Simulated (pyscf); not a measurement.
`[CH]#[C][SH]` + `[H][H]` → `[SH2]` + `[CH]#[CH]` (four-centre exchange; singlet surface; C–S, H–H broken, H–S, C–H formed). PySCF, gas phase, ωB97X-D3(BJ)/def2-SVP geometries. Energies in eV from the separated reactants.

| level | barrier | reaction energy |
|---|---|---|
| PBE/def2-TZVP | 2.97 | -0.48 |
| r²SCAN/def2-TZVP | 3.21 | -0.52 |
| B3LYP-D3(BJ)/def2-TZVP | ? | -0.56 |
| PBE0-D3(BJ)/def2-TZVP | ? | ? |
| M06-2X/def2-TZVP | 3.75 | -0.55 |
| ωB97M-D3(BJ)/def2-TZVP | 3.65 | -0.65 |

Problem. Fill in the missing entries.

Solution. 
- B3LYP-D3(BJ)/def2-TZVP, barrier: 3.48
- PBE0-D3(BJ)/def2-TZVP, barrier: 3.27
- PBE0-D3(BJ)/def2-TZVP, reaction energy: -0.54

The functionals in the table span 0.78 eV in this barrier, from PBE to M06-2X. One saddle was located; it need not be the lowest between these sides.
